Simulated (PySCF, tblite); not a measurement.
# CH₄FOP, a complex of two parts: infrared bands, interaction energy, NMR shifts and electronic excitations, part 3 of 4

tblite 0.8.0 and PySCF 2.14.0. Atoms count from 0, parts from 1. Earlier steps stand in the parts before.

### Step 9. Counterpoise and decomposition: BP86/6-311+G(2d,p)

Job settings and geometry (Å):

```
{"job": {"kind": "inter", "xc": "BP86", "basis": "6-311+G(2d,p)"}, "charge": 0, "multiplicity": 1, "parts": [{"atoms": "0-3", "charge": 0, "multiplicity": 1}, {"atoms": "4-7", "charge": 0, "multiplicity": 1}]}
F      0.908018    -0.845643    -0.241149
P     -0.549174    -0.124846    -0.060746
H     -0.629873     0.469087    -1.359902
H     -0.088191     1.091630     0.534284
C     -3.609256     0.833684     0.487714
O     -2.673625     1.431368     0.028645
H     -4.607982     1.315417     0.606098
H     -3.520136    -0.228409     0.817587
```

With the program's defaults for keys left out, this is: BP86/6-311+G(2d,p) interaction energy, counterpoise and uncorrected, gas phase.

Log:

```text
part 1, own basis, geometry of the cluster
coarse grid: 3952 points
cycle   1  E = -442.4337278853  dE =  3.932e-02  |g| = 5.336e-01  |ddm| = 1.494e+00
cycle   2  E = -442.2011917809  dE =  2.325e-01  |g| = 1.306e+00  |ddm| = 8.564e-01
cycle   3  E = -442.4733203827  dE = -2.721e-01  |g| = 7.495e-02  |ddm| = 6.750e-01
cycle   4  E = -442.4743632398  dE = -1.043e-03  |g| = 2.598e-02  |ddm| = 9.157e-02
cycle   5  E = -442.4745416680  dE = -1.784e-04  |g| = 6.169e-03  |ddm| = 3.506e-02
cycle   6  E = -442.4745517874  dE = -1.012e-05  |g| = 1.459e-03  |ddm| = 8.083e-03
cycle   7  E = -442.4745523052  dE = -5.177e-07  |g| = 4.122e-04  |ddm| = 1.677e-03
final grid: 34280 points
cycle   8  E = -442.4825128713  dE = -1.149e-05  |g| = 3.481e-03  |ddm| = 1.307e-02
cycle   9  E = -442.4825078385  dE =  5.033e-06  |g| = 6.637e-03  |ddm| = 5.487e-03
cycle  10  E = -442.4825146287  dE = -6.790e-06  |g| = 9.310e-04  |ddm| = 3.519e-03
cycle  11  E = -442.4825148046  dE = -1.759e-07  |g| = 1.078e-04  |ddm| = 8.051e-04
cycle  12  E = -442.4825148072  dE = -2.628e-09  |g| = 2.119e-05  |ddm| = 1.145e-04
cycle  13  E = -442.4825148073  dE = -1.320e-10  |g| = 5.425e-06  |ddm| = 2.974e-05
converged SCF energy = -442.4825148073

part 2, own basis, geometry of the cluster
coarse grid: 3416 points
cycle   1  E = -114.4224492497  dE =  2.245e-01  |g| = 7.712e-01  |ddm| = 1.440e+00
cycle   2  E = -113.4432223736  dE =  9.792e-01  |g| = 2.232e+00  |ddm| = 2.193e+00
cycle   3  E = -114.5336574146  dE = -1.090e+00  |g| = 1.113e-01  |ddm| = 1.854e+00
cycle   4  E = -114.5353293187  dE = -1.672e-03  |g| = 7.952e-02  |ddm| = 1.144e-01
cycle   5  E = -114.5368422661  dE = -1.513e-03  |g| = 1.079e-02  |ddm| = 5.482e-02
cycle   6  E = -114.5368717597  dE = -2.949e-05  |g| = 8.392e-04  |ddm| = 8.143e-03
cycle   7  E = -114.5368718986  dE = -1.388e-07  |g| = 9.256e-05  |ddm| = 7.263e-04
final grid: 33160 points
cycle   8  E = -114.5426040439  dE = -1.404e-05  |g| = 5.684e-03  |ddm| = 1.191e-02
cycle   9  E = -114.5425635551  dE =  4.049e-05  |g| = 1.556e-02  |ddm| = 9.203e-03
cycle  10  E = -114.5426086729  dE = -4.512e-05  |g| = 1.271e-03  |ddm| = 7.981e-03
cycle  11  E = -114.5426090301  dE = -3.571e-07  |g| = 2.926e-04  |ddm| = 1.001e-03
cycle  12  E = -114.5426090153  dE =  1.482e-08  |g| = 4.767e-05  |ddm| = 2.251e-04
cycle  13  E = -114.5426090158  dE = -5.786e-10  |g| = 1.901e-06  |ddm| = 3.496e-05
converged SCF energy = -114.5426090158

part 1, own basis, relaxed alone
coarse grid: 3952 points
cycle   1  E = -442.4343586791  dE =  4.563e-02  |g| = 5.301e-01  |ddm| = 1.498e+00
cycle   2  E = -442.2142869838  dE =  2.201e-01  |g| = 1.278e+00  |ddm| = 8.363e-01
cycle   3  E = -442.4730270286  dE = -2.587e-01  |g| = 7.621e-02  |ddm| = 6.591e-01
cycle   4  E = -442.4741109663  dE = -1.084e-03  |g| = 2.566e-02  |ddm| = 9.278e-02
cycle   5  E = -442.4742870281  dE = -1.761e-04  |g| = 6.134e-03  |ddm| = 3.522e-02
cycle   6  E = -442.4742970996  dE = -1.007e-05  |g| = 1.495e-03  |ddm| = 8.174e-03
cycle   7  E = -442.4742976528  dE = -5.532e-07  |g| = 3.937e-04  |ddm| = 1.731e-03
final grid: 34280 points
cycle   8  E = -442.4824036113  dE = -1.104e-05  |g| = 3.460e-03  |ddm| = 1.307e-02
cycle   9  E = -442.4823989637  dE =  4.648e-06  |g| = 6.454e-03  |ddm| = 5.561e-03
cycle  10  E = -442.4824054070  dE = -6.443e-06  |g| = 9.473e-04  |ddm| = 3.477e-03
cycle  11  E = -442.4824055903  dE = -1.833e-07  |g| = 1.122e-04  |ddm| = 8.061e-04
cycle  12  E = -442.4824055930  dE = -2.696e-09  |g| = 2.085e-05  |ddm| = 1.074e-04
cycle  13  E = -442.4824055931  dE = -1.213e-10  |g| = 5.437e-06  |ddm| = 2.983e-05
converged SCF energy = -442.4824055931

part 2, own basis, relaxed alone
coarse grid: 3416 points
cycle   1  E = -114.4233833961  dE =  2.286e-01  |g| = 7.686e-01  |ddm| = 1.442e+00
cycle   2  E = -113.4605859294  dE =  9.628e-01  |g| = 2.219e+00  |ddm| = 2.164e+00
cycle   3  E = -114.5334236631  dE = -1.073e+00  |g| = 1.112e-01  |ddm| = 1.825e+00
cycle   4  E = -114.5351136064  dE = -1.690e-03  |g| = 7.888e-02  |ddm| = 1.137e-01
cycle   5  E = -114.5365996671  dE = -1.486e-03  |g| = 1.084e-02  |ddm| = 5.477e-02
cycle   6  E = -114.5366297161  dE = -3.005e-05  |g| = 8.214e-04  |ddm| = 8.281e-03
cycle   7  E = -114.5366298489  dE = -1.328e-07  |g| = 8.867e-05  |ddm| = 6.978e-04
final grid: 33160 points
cycle   8  E = -114.5424557632  dE = -1.426e-05  |g| = 5.545e-03  |ddm| = 1.284e-02
cycle   9  E = -114.5424183524  dE =  3.741e-05  |g| = 1.500e-02  |ddm| = 8.877e-03
cycle  10  E = -114.5424600878  dE = -4.174e-05  |g| = 1.243e-03  |ddm| = 7.722e-03
cycle  11  E = -114.5424604564  dE = -3.687e-07  |g| = 2.581e-04  |ddm| = 9.642e-04
cycle  12  E = -114.5424604725  dE = -1.612e-08  |g| = 4.535e-05  |ddm| = 2.056e-04
cycle  13  E = -114.5424604730  dE = -5.181e-10  |g| = 2.288e-06  |ddm| = 3.316e-05
converged SCF energy = -114.5424604730

cluster
final grid: 67440 points
cycle   1  E = -557.0300737534  dE = -9.824e-03  |g| = 6.031e-02  |ddm| = 4.948e-01
cycle   2  E = -557.0281866327  dE =  1.887e-03  |g| = 1.194e-01  |ddm| = 1.483e-01
cycle   3  E = -557.0307716952  dE = -2.585e-03  |g| = 3.260e-02  |ddm| = 8.491e-02
cycle   4  E = -557.0309886267  dE = -2.169e-04  |g| = 8.795e-03  |ddm| = 2.095e-02
cycle   5  E = -557.0309992982  dE = -1.067e-05  |g| = 3.736e-03  |ddm| = 5.356e-03
cycle   6  E = -557.0310016422  dE = -2.344e-06  |g| = 5.014e-04  |ddm| = 2.428e-03
cycle   7  E = -557.0310016908  dE = -4.854e-08  |g| = 6.065e-05  |ddm| = 4.126e-04
cycle   8  E = -557.0310016916  dE = -8.715e-10  |g| = 1.928e-05  |ddm| = 9.151e-05
converged SCF energy = -557.0310016916

part 1 in the basis of the cluster
final grid: 67440 points
cycle   1  E = -442.4829224503  dE = -4.112e-04  |g| = 1.382e-03  |ddm| = 3.486e-01
cycle   2  E = -442.4829217543  dE =  6.960e-07  |g| = 2.617e-03  |ddm| = 5.364e-03
cycle   3  E = -442.4829229589  dE = -1.205e-06  |g| = 3.501e-04  |ddm| = 1.636e-03
cycle   4  E = -442.4829229710  dE = -1.212e-08  |g| = 1.330e-04  |ddm| = 3.958e-04
cycle   5  E = -442.4829229772  dE = -6.262e-09  |g| = 2.949e-05  |ddm| = 1.999e-04
cycle   6  E = -442.4829229774  dE = -1.937e-10  |g| = 5.490e-06  |ddm| = 3.340e-05
converged SCF energy = -442.4829229774

part 2 in the basis of the cluster
final grid: 67440 points
cycle   1  E = -114.5428253877  dE = -2.176e-04  |g| = 9.690e-04  |ddm| = 1.753e-01
cycle   2  E = -114.5428255762  dE = -1.885e-07  |g| = 3.779e-04  |ddm| = 3.828e-03
cycle   3  E = -114.5428254582  dE =  1.180e-07  |g| = 8.733e-04  |ddm| = 6.883e-04
cycle   4  E = -114.5428256033  dE = -1.451e-07  |g| = 6.223e-05  |ddm| = 4.435e-04
cycle   5  E = -114.5428256039  dE = -6.172e-10  |g| = 8.608e-06  |ddm| = 4.079e-05
converged SCF energy = -114.5428256039

Interaction energy (kcal/mol)
  counterpoise       -3.296
  uncorrected        -3.691
  dispersion part     0.000
  deformation        -0.162
  binding            -3.458

Decomposition of the uncorrected value (kcal/mol)
  electrostatic     -11.008
  Pauli              14.064
  orbital            -6.747
  dispersion          0.000

Charge of each part in the cluster: -0.046 0.046
```

Run time: 15 s. Hardware: 1 thread of Arm Neoverse N1, shared host; peak memory 0.52 GiB.

In short: -3.30 kcal/mol with counterpoise, basis-set superposition error 0.40.

(Part 3 of 4 ends here.)
